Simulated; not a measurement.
The input, for the program:

```yaml
crystal:
  periodic: [false, false, false]
  atoms:
    - {symbol: O, position_ang: [0.000000, 0.000000, 0.000000]}
    - {symbol: F, position_ang: [0.000000, 0.000000, 4.202000]}
basis:
  gaussian: {orbitals: 6-31G}
total_charge: 1
magnetization: {spin_polarized: true, initial_magnetization: 0}
correlation: {method: ccsdt_q, electrons: outside_noble_gas}
```

```sh
$ dft run in.yaml --threads 1 --pin off --events-out ev --progress --plain --max-ram 2393MiB
```

Log:

```
231 factors; integrals over basis functions are off by at most 2.4e-8 eV
mean field evaluation 1: about -4683.2695 eV, gradient 5.8e1 eV
mean field evaluation 2: about -4683.2774 eV, gradient 5.8e1 eV
mean field evaluation 4: about -4595.4599 eV, gradient 9.6e1 eV
mean field evaluation 8: about -4707.5911 eV, gradient 5.7e0 eV
mean field evaluation 16: about -4721.5898 eV, gradient 4.0e-2 eV
mean field evaluation 32: about -4724.0643 eV, gradient 2.8e-4 eV
mean field evaluation 64: about -4724.0643 eV, gradient 3.0e-6 eV
mean field evaluation 96: about -4683.2695 eV, gradient 5.8e1 eV
mean field evaluation 128: about -4715.5244 eV, gradient 6.2e-2 eV
mean field evaluation 160: about -4720.3862 eV, gradient 2.6e1 eV
...
mean field -4724.06427662 eV, -173.6061600798 hartree, gradient 1.7e-10 eV, S^2 2.001478; 35 other end points of the search recorded, 0 dependent functions left out
determinant -4724.06427662 eV, -173.6061600798 hartree, with singles and doubles -4725.80631907 eV, -173.6701789594 hartree
determinant -4724.06425980 eV, -173.6061594618 hartree, with singles and doubles -4725.80182446 eV, -173.6700137853 hartree
determinant -4724.06422479 eV, -173.6061581753 hartree, with singles and doubles -4725.33925819 eV, -173.6530147884 hartree
determinant -4724.01561762 eV, -173.6043718948 hartree, with singles and doubles -4725.93641706 eV, -173.6749599721 hartree
determinant -4724.01553978 eV, -173.6043690342 hartree, with singles and doubles -4725.87896216 eV, -173.6728485435 hartree
determinant -4723.03013839 eV, -173.5681562011 hartree, with singles and doubles -4725.94677318 eV, -173.6753405526 hartree
determinant -4723.02623647 eV, -173.5680128080 hartree, with singles and doubles -4725.94282026 eV, -173.6751952854 hartree
determinant -4722.96418163 eV, -173.5657323348 hartree, with singles and doubles -4725.88005018 eV, -173.6728885277 hartree
determinant -4722.96325972 eV, -173.5656984553 hartree, with singles and doubles -4725.87920274 eV, -173.6728573847 hartree
determinant -4722.96265472 eV, -173.5656762220 hartree, with singles and doubles -4725.87858686 eV, -173.6728347517 hartree
determinant -4721.59994779 eV, -173.5155976658 hartree, with singles and doubles -4725.46629036 eV, -173.6576831346 hartree
determinant -4721.59938965 eV, -173.5155771547 hartree, with singles and doubles -4725.46567893 eV, -173.6576606650 hartree
determinant -4721.59853480 eV, -173.5155457396 hartree, with singles and doubles -4725.61068806 eV, -173.6629896521 hartree
determinant -4721.59748672 eV, -173.5155072234 hartree, with singles and doubles -4725.64072316 eV, -173.6640934218 hartree
determinant -4721.59641975 eV, -173.5154680126 hartree, with singles and doubles -4725.65574733 eV, -173.6646455500 hartree
determinant -4721.59592980 eV, -173.5154500074 hartree, with singles and doubles -4725.71806616 eV, -173.6669357248 hartree
determinant -4721.55209971 eV, -173.5138392815 hartree, with singles and doubles -4725.60791423 eV, -173.6628877158 hartree
determinant -4721.54913434 eV, -173.5137303061 hartree, with singles and doubles -4725.59471817 eV, -173.6624027697 hartree
determinant -4721.54654018 eV, -173.5136349723 hartree, with singles and doubles -4725.59388671 eV, -173.6623722141 hartree
determinant -4724.06427662 eV, -173.6061600798 hartree, with singles and doubles -4725.81399876 eV, -173.6704611827 hartree
determinant -4724.06425980 eV, -173.6061594618 hartree, with singles and doubles -4725.81399728 eV, -173.6704611281 hartree
determinant -4724.01561762 eV, -173.6043718948 hartree, with singles and doubles -4725.76478354 eV, -173.6686525567 hartree
determinant -4724.01553978 eV, -173.6043690342 hartree, with singles and doubles -4725.76460887 eV, -173.6686461376 hartree
determinant -4723.03013839 eV, -173.5681562011 hartree, with singles and doubles -4725.94674491 eV, -173.6753395138 hartree
determinant -4723.02623647 eV, -173.5680128080 hartree, with singles and doubles -4725.94283105 eV, -173.6751956821 hartree
determinant -4722.96418163 eV, -173.5657323348 hartree, with singles and doubles -4725.88005225 eV, -173.6728886038 hartree
determinant -4722.96325972 eV, -173.5656984553 hartree, with singles and doubles -4725.87937604 eV, -173.6728637535 hartree
determinant -4722.96265472 eV, -173.5656762220 hartree, with singles and doubles -4725.87875506 eV, -173.6728409327 hartree
determinant -4721.59994779 eV, -173.5155976658 hartree, with singles and doubles -4725.77347187 eV, -173.6689718468 hartree
determinant -4721.59938965 eV, -173.5155771547 hartree, with singles and doubles -4725.77323435 eV, -173.6689631183 hartree
determinant -4721.59853480 eV, -173.5155457396 hartree, with singles and doubles -4725.77336677 eV, -173.6689679846 hartree
determinant -4721.59748672 eV, -173.5155072234 hartree, with singles and doubles -4725.77299043 eV, -173.6689541542 hartree
determinant -4721.59641975 eV, -173.5154680126 hartree, with singles and doubles -4725.77251712 eV, -173.6689367604 hartree
determinant -4721.59592980 eV, -173.5154500074 hartree, with singles and doubles -4725.77241791 eV, -173.6689331148 hartree
determinant -4721.55209971 eV, -173.5138392815 hartree, with singles and doubles -4725.72480761 eV, -173.6671834682 hartree
determinant -4721.54913434 eV, -173.5137303061 hartree, with singles and doubles -4725.72375101 eV, -173.6671446390 hartree
determinant -4721.54654018 eV, -173.5136349723 hartree, with singles and doubles -4725.72292342 eV, -173.6671142258 hartree
2 core orbitals not correlated: weight in the atoms' cores, before any rotation towards them, 1.000 or more for the frozen orbitals, at most 0.000 for the correlated occupied ones
reference -4723.03013839 eV, -173.5681562011 hartree; 6, 6 occupied and 10, 10 virtual orbitals, 231 factors
second order -2.51963360 eV of doubles, -0.00000000 eV of singles
...
the amplitudes didn't converge, or were refused; trying again from the screening CCSD amplitudes
...
cycle 290  -2.93523012 eV  change    5.5e-5 eV  update   2.0e-2
cycle 291  -2.93512402 eV  change    1.1e-4 eV  update   4.6e-2
cycle 292  -2.93511637 eV  change    7.7e-6 eV  update   2.6e-2
cycle 293  -2.93510036 eV  change    1.6e-5 eV  update   1.8e-2
cycle 294  -2.93508614 eV  change    1.4e-5 eV  update   7.5e-3
cycle 295  -2.93510080 eV  change   -1.5e-5 eV  update   5.8e-3
cycle 296  -2.93508998 eV  change    1.1e-5 eV  update   2.6e-2
cycle 297  -2.93510045 eV  change   -1.0e-5 eV  update   6.2e-3
cycle 298  -2.93512154 eV  change   -2.1e-5 eV  update   2.1e-2
cycle 299  -2.93510811 eV  change    1.3e-5 eV  update   7.9e-3
Error: not converged in 300 cycles: update norm 1.169e-3, energy change -3.661e-6 eV, smallest ratio of the change in the update to the step in singles and doubles: 1.2e-3
```

The run gave no result to rely on (not converged).

Ran on 1 thread of Arm Neoverse V1, shared host: 35 s wall, 0.13 GiB peak host memory.
